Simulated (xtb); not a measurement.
# C2H3S (SMILES C[C]=S) at GFN0-xTB

What is the vertical doublet–quartet gap of C2H3S at GFN0-xTB? 

The calculation is run with xtb 6.7.1.

5 further runs of the same task are left out: 5 set aside as unsound or not needed.

## Step 1: The structure to begin with

C2H3S: 6 atoms, total charge 0, spin state doublet. SMILES: `C[C]=S`. The shape is that of a GFN2-xTB optimisation.

Bond lengths: C1–C2 1.458 Å, C2–S3 1.575 Å, C1–H4 1.090 Å, C1–H5 1.092 Å, C1–H6 1.092 Å. Angles: C1–C2–S3 136.0°, C2–C1–H4 111.2°, C2–C1–H5 109.6°, C2–C1–H6 110.3°, H4–C1–H5 108.8°, H4–C1–H6 109.0°, H5–C1–H6 107.9°.

## Step 2: Energy and gradient at GFN0-xTB

The input, .CHRG:

```
0
```

The input, .UHF:

```
1
```

The input, input.xyz:

```xyz
6
C2H3S
C     -0.34638000     0.30982000    -0.23350000
C      0.20687000    -0.89016000     0.38344000
S      1.57963000    -1.29830000     1.03782000
H     -1.38687000     0.16074000    -0.52304000
H      0.23369000     0.56484000    -1.12323000
H     -0.28694000     1.15306000     0.45851000
```

Run with:

```
$ xtb input.xyz --grad --gfn 0 --json | tee out.txt
```

The log of the run:

```text
* xtb version 6.7.1
[...]
          :  # basis functions                  24          :
[...]
          :  # electrons                        17          :
[...]
 Zeroth order Hamiltonian       ...        0 min,  0.000 sec ( 15.983%)
[...]
         ::                     SUMMARY                     ::
         :::::::::::::::::::::::::::::::::::::::::::::::::::::
         :: total energy              -9.066543894357 Eh    ::
         :: gradient norm              0.026775217218 Eh/a0 ::
         :: HOMO-LUMO gap              0.752387015124 eV    ::
         ::.................................................::
         :: H0 energy                 -9.169196195852 Eh    ::
         :: repulsion energy           0.112166156383 Eh    ::
         :: electrostat energy        -0.008481028129 Eh    ::
         :: -> Gsolv                   0.000000000000 Eh    ::
         ::    -> Gsasa                0.000000000000 Eh    ::
         ::    -> Gshift               0.000000000000 Eh    ::
         :: dispersion energy         -0.001032826759 Eh    ::
         :: short-range corr.          0.000000000000 Eh    ::
         :: add. restraining           0.000000000000 Eh    ::
         :: total charge              -0.000000000000 e     ::
         :::::::::::::::::::::::::::::::::::::::::::::::::::::
[...]
         9        1.0000           -0.3331604              -9.0658 (HOMO)
        10        0.0000           -0.3055107              -8.3134 (LUMO)
[...]
     #   Z          covCN         q      C6AA      α(0)
     1   6 C        3.772    -0.270    29.092     7.779
     2   6 C        1.955    -0.048    32.922     9.255
     3  16 S        0.997    -0.065   141.620    20.131
     4   1 H        0.924     0.126     1.568     1.958
     5   1 H        0.924     0.128     1.547     1.945
     6   1 H        0.924     0.129     1.546     1.944
[...]
     #   Z sym  total        # sym  WBO       # sym  WBO       # sym  WBO
 ---------------------------------------------------------------------------
     1   6 C    3.975 --     2 C    1.050     4 H    0.971     6 H    0.950
                             5 H    0.948
     2   6 C    3.430 --     3 S    2.342     1 C    1.050
     3  16 S    2.468 --     2 C    2.342
     4   1 H    1.002 --     1 C    0.971
     5   1 H    0.985 --     1 C    0.948
     6   1 H    0.984 --     1 C    0.950
 ---------------------------------------------------------------------------
[...]
          | TOTAL ENERGY               -9.066543894357 Eh   |
          | GRADIENT NORM               0.026775217218 Eh/α |
          | HOMO-LUMO GAP               0.752387015124 eV   |
           -------------------------------------------------
[...]
```

Standard error:

```text
normal termination of xtb
```

Run time: 0.035 s. Hardware: 1 thread of AMD EPYC 9R14 (Zen 4), shared host.

## Step 3: The quartet at the same level

.CHRG is that of step 2.

The input, .UHF:

```
3
```

The input, coord:

```
$coord
     -0.654563335048      0.585474947932     -0.441251050100  c
      0.390927643401     -1.682158607097      0.724596585227  c
      2.985068078243     -2.453431427602      1.961195566659  s
     -2.620804470460      0.303754577272     -0.988402352224  h
      0.441610098064      1.067392904234     -2.122597074963  h
     -0.542238014200      2.178967605261      0.866458325402  h
$end
```

Run with:

```
$ xtb coord --gfn 0 --grad > coord.out
```

The log of the run:

```text
* xtb version 6.7.1
[...]
          :  # basis functions                  24          :
[...]
          :  # electrons                        17          :
[...]
 Zeroth order Hamiltonian       ...        0 min,  0.000 sec ( 15.008%)
[...]
         ::                     SUMMARY                     ::
         :::::::::::::::::::::::::::::::::::::::::::::::::::::
         :: total energy              -8.929540438061 Eh    ::
         :: gradient norm              0.138076960378 Eh/a0 ::
         :: HOMO-LUMO gap              4.198256909614 eV    ::
         ::.................................................::
         :: H0 energy                 -9.032192739553 Eh    ::
         :: repulsion energy           0.112166156380 Eh    ::
         :: electrostat energy        -0.008481028129 Eh    ::
         :: -> Gsolv                   0.000000000000 Eh    ::
         ::    -> Gsasa                0.000000000000 Eh    ::
         ::    -> Gshift               0.000000000000 Eh    ::
         :: dispersion energy         -0.001032826759 Eh    ::
         :: short-range corr.          0.000000000000 Eh    ::
         :: add. restraining           0.000000000000 Eh    ::
         :: total charge               0.000000000000 e     ::
         :::::::::::::::::::::::::::::::::::::::::::::::::::::
[...]
        10        1.0000           -0.3055107              -8.3134 (HOMO)
        11                         -0.1512276              -4.1151 (LUMO)
[...]
     #   Z          covCN         q      C6AA      α(0)
     1   6 c        3.772    -0.270    29.092     7.779
     2   6 c        1.955    -0.048    32.922     9.255
     3  16 s        0.997    -0.065   141.620    20.131
     4   1 h        0.924     0.126     1.568     1.958
     5   1 h        0.924     0.128     1.547     1.945
     6   1 h        0.924     0.129     1.546     1.944
[...]
     #   Z sym  total        # sym  WBO       # sym  WBO       # sym  WBO
 ---------------------------------------------------------------------------
     1   6 c    3.964 --     2 c    1.072     5 h    0.946     6 h    0.943
                             4 h    0.929
     2   6 c    2.798 --     3 s    1.626     1 c    1.072
     3  16 s    1.743 --     2 c    1.626
     4   1 h    0.992 --     1 c    0.929
     5   1 h    0.985 --     1 c    0.946
     6   1 h    0.983 --     1 c    0.943
 ---------------------------------------------------------------------------
[...]
          | TOTAL ENERGY               -8.929540438061 Eh   |
          | GRADIENT NORM               0.138076960378 Eh/α |
          | HOMO-LUMO GAP               4.198256909614 eV   |
           -------------------------------------------------
[...]
```

Standard error:

```text
normal termination of xtb
```

Run time: 0.039 s. Hardware: 1 thread of AMD EPYC 9R14 (Zen 4), shared host.

## Step 4: Results

Level: GFN0-xTB.

| quantity | value |
| --- | --- |
| doublet: total energy | -9.06654 Eh |
| doublet: dipole moment | 1.82 D |
| doublet: HOMO energy (partly filled) | -9.07 eV |
| doublet: LUMO energy | -8.31 eV |
| doublet: dispersion energy | -2.71 kJ/mol |
| doublet: largest force on an atom | 1.082 eV/Å |
| doublet: mean polarisability (D4 model) | 43.0 bohr³ |
| quartet: total energy | -8.92954 Eh |
| quartet: dipole moment | 1.29 D |
| quartet: HOMO energy (partly filled) | -8.31 eV |
| quartet: LUMO energy | -4.12 eV |
| quartet: dispersion energy | -2.71 kJ/mol |
| quartet: largest force on an atom | 5.000 eV/Å |
| quartet: mean polarisability (D4 model) | 43.0 bohr³ |
| vertical energy of the quartet above the doublet | 3.728 eV |

The method runs without spin polarisation, so open shells lack the exchange term that lowers high spin: such gaps come out too high and can have the wrong sign. The largest force (doublet) is 1.08 eV/Å: the shape isn't a stationary point for this species at this level. At this shape the quartet lies 3.73 eV (360 kJ/mol) above the doublet.
